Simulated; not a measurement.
# P2N3− (triplet): energies up the ladder, part 2 of 2

The task, for P2N3− (triplet): energies up the ladder. Charge -1. Spin multiplicity 3.

Gaussian bases.

### 7 Single point, B3LYP-D4/def2-TZVPPD

input.yaml reads:

```yaml
crystal:
  periodic: [false, false, false]
  atoms:
    - { symbol: "N", position_ang: [-0.07384385, -1.47914483, -0.1950504] }
    - { symbol: "N", position_ang: [1.08851448, -0.96290388, -0.26160815] }
    - { symbol: P, position_ang: [1.17847142, 0.71578977, 0.14219801] }
    - { symbol: P, position_ang: [-1.09946934, 0.82330714, 0.1874922] }
    - { symbol: "N", position_ang: [-1.18413271, -0.85561821, -0.21646166] }
magnetization:
  spin_polarized: true
  initial_magnetization: 2
total_charge: -1
basis:
  gaussian: { orbitals: def2-TZVPPD.json }
hamiltonian:
  xc: { name: B3LYP }
  dispersion: d4
```

The run is started by

```console
dft run input.yaml --threads 4 --pin off --max-ram 10240MiB --backend cpu --events-out ev --progress --plain --runs-dir out
```

Output:

```text
Warning: RAYON_NUM_THREADS=4 ignored (pool sized by the plan → 4); use --threads N
Engine: dft, aarch64-unknown-linux-gnu
Functional definition: B3LYP
  parameter a0 = 0.2
  parameter ax = 0.72
  parameter ac = 0.81
  exchange = (1 - a0 - ax)*slater_x + ax*b88_x + a0*exact_x
  correlation = (1 - ac)*vwn_rpa_c + ac*lyp_c
1207 factors; their error is unknown
mean field evaluation 1: about -23046.9168 eV, gradient 2.1e1 eV
mean field evaluation 2: about -23044.3084 eV, gradient 3.4e1 eV
mean field evaluation 4: about -23048.5533 eV, gradient 2.4e0 eV
mean field evaluation 8: about -23048.5906 eV, gradient 2.0e-1 eV
mean field evaluation 16: about -23048.6319 eV, gradient 2.9e-3 eV
mean field evaluation 32: about -23048.6319 eV, gradient 3.0e-5 eV
mean field -23048.63190652 eV, -847.0215996409 hartree, gradient 3.0e-5 eV, S^2 2.021458; 6 other end points of the search recorded, 0 dependent functions left out
reference -23048.63212936 eV, -847.0216078301 hartree; 27, 25 occupied and 180, 182 virtual orbitals, 1207 factors
Total energy: -23049.00070605 eV, -847.0351527736 hartree
```

Run time: 16 s. Hardware: 4 threads of Arm Neoverse N1, shared host; peak memory 0.68 GiB.

### 8 Single point, wB97M-V/def2-TZVPPD

input.yaml, as its differences from that of step 7:

```diff
@@ -15,3 +15,2 @@
 hamiltonian:
-  xc: { name: B3LYP }
-  dispersion: d4
+  xc: { name: wB97M-V }
```

The run is started by

```console
dft run input.yaml --threads 4 --pin off --max-ram 10240MiB --backend cpu --events-out ev --progress --plain --runs-dir out
```

Output, shortened:

```text
Warning: RAYON_NUM_THREADS=4 ignored (pool sized by the plan → 4); use --threads N
[...]
Functional definition: wB97M-V
[...]
  gx(w, u) = 1 - cx + cx01*u + cx10*w
  gss(w, u) = css00 + css04*u^4 + css10*w + css20*w^2 + css43*w^4*u^3
  gos(w, u) = cos00 + cos10*w + (cos20 + cos21*u)*w^2 + (cos60 + cos61*u)*w^6
[...]
      + integral(e_c_pw_mod_opposite_spin*gos(b97_w_opposite, b97_u_opposite)) + vv10(b, c)
1187 factors; their error is unknown
257 factors; integrals over basis functions are off by at most 1.3e-5 eV
[...]
mean field -23045.40543297 eV, -846.9030289249 hartree, gradient 2.5e-5 eV, S^2 2.025171; 6 other end points of the search recorded, 0 dependent functions left out
reference -23045.40547701 eV, -846.9030305433 hartree; 27, 25 occupied and 180, 182 virtual orbitals, 1187 factors
Total energy: -23045.40547701 eV, -846.9030305433 hartree
```

Run time: 76 s. Hardware: 4 threads of Arm Neoverse N1, shared host; peak memory 1.2 GiB.

### 9 Single point, B2PLYP/def2-TZVPPD

input.yaml, as its differences from that of step 8:

```diff
@@ -15,2 +15,2 @@
 hamiltonian:
-  xc: { name: wB97M-V }
+  xc: { name: B2PLYP }
```

The run is started by

```console
dft run input.yaml --threads 4 --pin off --max-ram 10240MiB --backend cpu --events-out ev --progress --plain --runs-dir out
```

Output, shortened:

```text
Warning: RAYON_NUM_THREADS=4 ignored (pool sized by the plan → 4); use --threads N
[...]
Functional definition: B2PLYP
[...]
1295 factors; integrals over basis functions are off by at most 8.7e-4 eV
[...]
mean field -23029.71424176 eV, -846.3263882837 hartree, gradient 6.8e-6 eV, S^2 2.049763; 6 other end points of the search recorded, 0 dependent functions left out
13 core orbitals not correlated: weight in the atoms' cores, before any rotation towards them, 1.000 or more for the frozen orbitals, at most 0.000 for the correlated occupied ones
reference -23029.71438181 eV, -846.3263934303 hartree; 14, 12 occupied and 180, 182 virtual orbitals, 1295 factors
second order -30.28789525 eV of doubles, -0.00000000 eV of singles
Total energy: -23037.89211352 eV, -846.6269195279 hartree
```

Wall time 23 s (4 threads of Arm Neoverse N1, shared host); peak memory 0.69 GiB.

### 10 Single point, LDA/def2-TZVPPD

input.yaml, as its differences from that of step 9:

```diff
@@ -15,2 +15,2 @@
 hamiltonian:
-  xc: { name: B2PLYP }
+  xc: lda
```

The run is started by

```console
dft run input.yaml --threads 4 --pin off --max-ram 10240MiB --backend cpu --events-out ev --progress --plain --runs-dir out
```

Output:

```text
Warning: RAYON_NUM_THREADS=4 ignored (pool sized by the plan → 4); use --threads N
[... 1 set-up line as earlier in the session ...]
Functional definition: SPW92
  exchange = slater_x
  correlation = pw_c
1169 factors; their error is unknown
mean field evaluation 1: about -22942.9332 eV, gradient 2.4e1 eV
mean field evaluation 2: about -22932.4572 eV, gradient 5.4e1 eV
mean field evaluation 4: about -22943.5642 eV, gradient 1.7e1 eV
mean field evaluation 8: about -22945.0299 eV, gradient 1.1e-1 eV
mean field evaluation 16: about -22945.0062 eV, gradient 2.1e-3 eV
mean field evaluation 32: about -22942.3666 eV, gradient 1.5e1 eV
mean field evaluation 64: about -22944.5360 eV, gradient 2.6e0 eV
mean field -22945.00621341 eV, -843.2134256592 hartree, gradient 3.4e-5 eV, S^2 2.004188; 8 other end points of the search recorded, 0 dependent functions left out
reference -22945.00624865 eV, -843.2134269541 hartree; 27, 25 occupied and 180, 182 virtual orbitals, 1169 factors
Total energy: -22945.00624865 eV, -843.2134269541 hartree
```

Wall time 8 s (4 threads of Arm Neoverse N1, shared host); peak memory 0.44 GiB.

### 11 Single point, PBE0-D4/def2-SVPD

input.yaml, as its differences from that of step 10:

```diff
@@ -13,4 +13,5 @@
 basis:
-  gaussian: { orbitals: def2-TZVPPD.json }
+  gaussian: { orbitals: def2-SVPD }
 hamiltonian:
-  xc: lda
+  xc: pbe0
+  dispersion: d4
```

The run is started by

```console
dft run input.yaml --threads 4 --pin off --max-ram 10240MiB --backend cpu --events-out ev --progress --plain --runs-dir out
```

Output:

```text
Warning: RAYON_NUM_THREADS=4 ignored (pool sized by the plan → 4); use --threads N
[... 2 set-up lines as earlier in the session ...]
  parameter a = 0.25
[... 2 set-up lines as earlier in the session ...]
  exchange = (1 - a)*pbe_x(kappa = kappa, mu = beta*pi^2/3) + a*exact_x
[... 1 set-up line as earlier in the session ...]
1020 factors; integrals over basis functions are off by at most 6.9e-4 eV
mean field evaluation 1: about -23022.0126 eV, gradient 2.1e1 eV
mean field evaluation 2: about -23017.1672 eV, gradient 4.1e1 eV
mean field evaluation 4: about -23024.2200 eV, gradient 4.2e0 eV
mean field evaluation 8: about -23024.4893 eV, gradient 3.4e-1 eV
mean field evaluation 16: about -23024.4967 eV, gradient 1.2e-2 eV
mean field evaluation 32: about -23024.4967 eV, gradient 2.2e-5 eV
mean field -23024.49667401 eV, -846.1346462056 hartree, gradient 2.2e-5 eV, S^2 2.027191; 6 other end points of the search recorded, 0 dependent functions left out
reference -23024.49670139 eV, -846.1346472118 hartree; 27, 25 occupied and 81, 83 virtual orbitals, 1020 factors
Total energy: -23024.68139690 eV, -846.1414346464 hartree
```

Wall time 6.1 s (4 threads of Arm Neoverse N1, shared host); peak memory 0.3 GiB.

### 12 Single point, PBE-D4/def2-SVPD

input.yaml, as its differences from that of step 11:

```diff
@@ -15,3 +15,3 @@
 hamiltonian:
-  xc: pbe0
+  xc: pbe
   dispersion: d4
```

The run is started by

```console
dft run input.yaml --threads 4 --pin off --max-ram 10240MiB --backend cpu --events-out ev --progress --plain --runs-dir out
```

Output, shortened:

```text
Warning: RAYON_NUM_THREADS=4 ignored (pool sized by the plan → 4); use --threads N
[... 6 set-up lines as earlier in the session ...]
991 factors; their error is unknown
mean field evaluation 1: about -23021.6328 eV, gradient 2.2e1 eV
mean field evaluation 2: about -23013.1338 eV, gradient 5.0e1 eV
mean field evaluation 4: about -23022.5603 eV, gradient 1.4e1 eV
mean field evaluation 8: about -23023.7589 eV, gradient 1.4e-1 eV
mean field evaluation 16: about -23023.7056 eV, gradient 3.1e-3 eV
mean field evaluation 32: about -23019.2269 eV, gradient 1.8e1 eV
mean field evaluation 64: about -23023.5785 eV, gradient 3.4e0 eV
mean field -23023.70556744 eV, -846.1055735751 hartree, gradient 4.6e-5 eV, S^2 2.008636; 6 other end points of the search recorded, 0 dependent functions left out
reference -23023.70560305 eV, -846.1055748841 hartree; 27, 25 occupied and 81, 83 virtual orbitals, 991 factors
Total energy: -23023.92817137 eV, -846.1137541187 hartree
```

It took 5.9 s on 4 threads of Arm Neoverse N1, shared host; peak memory 0.21 GiB.

### 13 Single point, CCSD(T)/def2-TZVPPD

input.yaml, as its differences from that of step 12:

```diff
@@ -13,5 +13,6 @@
 basis:
-  gaussian: { orbitals: def2-SVPD }
-hamiltonian:
-  xc: pbe
-  dispersion: d4
+  gaussian: { orbitals: def2-TZVPPD.json }
+correlation:
+  method: ccsd_t
+scf:
+  omitted_lower_state_checks: [cluster_reference]
```

The run is started by

```console
dft run input.yaml --threads 4 --pin off --max-ram 10240MiB --backend cpu --events-out ev --progress --plain --runs-dir out
```

Output, shortened:

```text
Warning: RAYON_NUM_THREADS=4 ignored (pool sized by the plan → 4); use --threads N
[...]
Functional definition: HF
[...]
1295 factors; integrals over basis functions are off by at most 8.7e-4 eV
[...]
mean field -22988.61113835 eV, -844.8158770941 hartree, gradient 2.4e-6 eV, S^2 2.082037; 8 other end points of the search recorded, 0 dependent functions left out
13 core orbitals not correlated: weight in the atoms' cores, before any rotation towards them, 1.000 or more for the frozen orbitals, at most 0.000 for the correlated occupied ones
reference -22988.61113835 eV, -844.8158770941 hartree; 14, 12 occupied and 180, 182 virtual orbitals, 1295 factors
second order -23.56818369 eV of doubles, -0.00000000 eV of singles
cycle   1  -22.75443357 eV  change    8.1e-1 eV  update   1.8e-1
[...]
cycle  21  -23.99574543 eV  change    5.9e-6 eV  update   2.2e-5
perturbative correction -1.62543038 eV, -0.0597334648 hartree
Total energy: -23014.23231417 eV, -845.7574379387 hartree
Checks for a lower state left out: cluster_reference
```

Wall time 7.5 min (4 threads of Arm Neoverse N1, shared host); peak memory 7 GiB.

### 14 Single point, MP2/def2-QZVPPD

input.yaml, as its differences from that of step 13:

```diff
@@ -13,5 +13,5 @@
 basis:
-  gaussian: { orbitals: def2-TZVPPD.json }
+  gaussian: { orbitals: def2-QZVPPD.json }
 correlation:
-  method: ccsd_t
+  method: mp2
 scf:
```

The run is started by

```console
dft run input.yaml --threads 4 --pin off --max-ram 10240MiB --backend cpu --events-out ev --progress --plain --runs-dir out
```

Output, shortened:

```text
Warning: RAYON_NUM_THREADS=4 ignored (pool sized by the plan → 4); use --threads N
[...]
[... 1 set-up line as earlier in the session ...]
[...]
2069 factors; integrals over basis functions are off by at most 8.5e-4 eV
[...]
mean field -22989.32640394 eV, -844.8421626198 hartree, gradient 3.3e-6 eV, S^2 2.083844; 9 other end points of the search recorded, 0 dependent functions left out
13 core orbitals not correlated: weight in the atoms' cores, before any rotation towards them, 1.000 or more for the frozen orbitals, at most 0.000 for the correlated occupied ones
reference -22989.32640394 eV, -844.8421626198 hartree; 14, 12 occupied and 314, 316 virtual orbitals, 2069 factors
second order -25.22403105 eV of doubles, -0.00000000 eV of singles
Total energy: -23014.55043499 eV, -845.7691286634 hartree
Checks for a lower state left out: cluster_reference
```

Run time: 96 s. Hardware: 4 threads of Arm Neoverse N1, shared host; peak memory 1.6 GiB.

### 15 Extrapolation to the basis-set limit

CCSD(T)/CBS estimate, frozen core: MP2 correlation extrapolated, CCSD(T) less MP2 from the smaller set, from def2-TZVPPD and def2-QZVPPD: mean field -22989.4249 eV, total -23017.9285 eV. The exponents are 7.88 (mean field) and 2.97 (correlation).

### 16 The levels compared

| level | N1–N2 (Å) | N1–N5 (Å) | N2–P3 (Å) | rotational constants (MHz) | highest frequency (cm⁻¹) | CPU time |
| --- | --- | --- | --- | --- | --- | --- |
| PBE0-D4/def2-TZVPPD | 1.2736 | 1.2736 | 1.7289 | 5347.8, 4317.3, 2394 | 1260 | 7.9 min |

Constants are for the commonest isotopes at the equilibrium geometry; times are CPU times of the relaxations.

### 17 Total energies

| level | energy (eV) | CPU time |
| --- | --- | --- |
| PBE-D4/def2-TZVPPD | -23035.2917 | 48 s |
| r2SCAN-D4/def2-TZVPPD | -23044.3895 | 85 s |
| B3LYP-D4/def2-TZVPPD | -23049.0007 | 62 s |
| wB97M-V/def2-TZVPPD | -23045.4055 | 5 min |
| B2PLYP/def2-TZVPPD | -23037.8921 | 87 s |
| LDA/def2-TZVPPD | -22945.0062 | 28 s |
| PBE0-D4/def2-SVPD | -23024.6814 | 23 s |
| PBE-D4/def2-SVPD | -23023.9282 | 22 s |
| CCSD(T)/def2-TZVPPD | -23014.2323 | 30 min |
| MP2/def2-QZVPPD | -23014.5504 | 6.2 min |
| CCSD(T)/CBS | -23017.9285 | - |

### 18 What came out

What follows sums up all 2 parts.

```
                          quantity            value
      N1–N2 at PBE0-D4/def2-TZVPPD          1.274 Å
      N1–N5 at PBE0-D4/def2-TZVPPD          1.274 Å
      N2–P3 at PBE0-D4/def2-TZVPPD          1.729 Å
frequencies at PBE0-D4/def2-TZVPPD  85 to 1260 cm⁻¹
             energy at CCSD(T)/CBS    -23017.928 eV
```

No mode is imaginary, so the geometry is a minimum. These totals serve in differences with atoms or fragments at the same level; alone they don't rank the methods. A T1 diagnostic of 0.054 (charge -1) lies over the usual mark for one of the runs, a hint of some multireference character there. <S²> exceeds the pure value by up to 0.08: some mean fields break spin symmetry, which blurs their results.
